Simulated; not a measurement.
**Worked energetics: wurtzite AlN(10-10)**

Periodic model of wurtzite AlN(10-10), 3 double layers (cell 9.3 x 10.0 Å; k mesh 1x1x1). These are PBE-D3(BJ) (plane waves to 420 eV, PAW) values and carry that method's errors. The slab states were run without spin polarisation. Saddle heights at 0 K without zero-point terms (NEB or saddle search) between local minima from single starting guesses; cell and mesh not converged. The saddle order is not shown.

The reaction: GeH4 dissociates at its Ge-H bond, H on Al and Ge on N (to an N site 1.8 Å from the first).

Total energies of the cell in eV (only differences have meaning):

| state | energy (eV) |
|---|---|
| slab before GeH4 arrives | -33261.459 |
| free GeH4 in a box | -4357.969 |
| start | -37620.002 |
| top of the barrier | -37619.771 |
| end | -37621.383 |

Question: Work out the barrier, the reaction energy, the back barrier, the adsorption energy, whether reaction or desorption wins, the rate at 523 K and the temperature at which it reaches one per second, for an assumed prefactor of 1e13 per second.

Answer: Barrier = -37619.771 - (-37620.002) = 0.23 eV. Reaction energy = -37621.383 - (-37620.002) = -1.38 eV. Back barrier = barrier - reaction energy = 1.61 eV.
Adsorption energy = -37620.002 - (-33261.459) - (-4357.969) = -0.57 eV. Against the free GeH4 and the slab the top lies at adsorption energy + barrier = -0.34 eV, below the separated reactants, so on energy alone an adsorbed molecule reacts more readily than it leaves.
With equal prefactors, reaction over desorption at 523 K = exp((0.57 - 0.23) / 0.0451) = about 10^3.3; desorption usually has the larger prefactor, which lowers this ratio.
With an assumed prefactor of 1e13 per second, the rate at 523 K (kT = 0.0451 eV) is 1e13 x exp(-0.23 / 0.0451) = about 10^10.8 per second, and it reaches one per second at T = 0.23 / (8.617e-5 x ln 1e13) = about 90 K. A hydrogen atom moves in this step, so zero-point energy and tunnelling, left out here, usually make it faster, above all at low temperature.
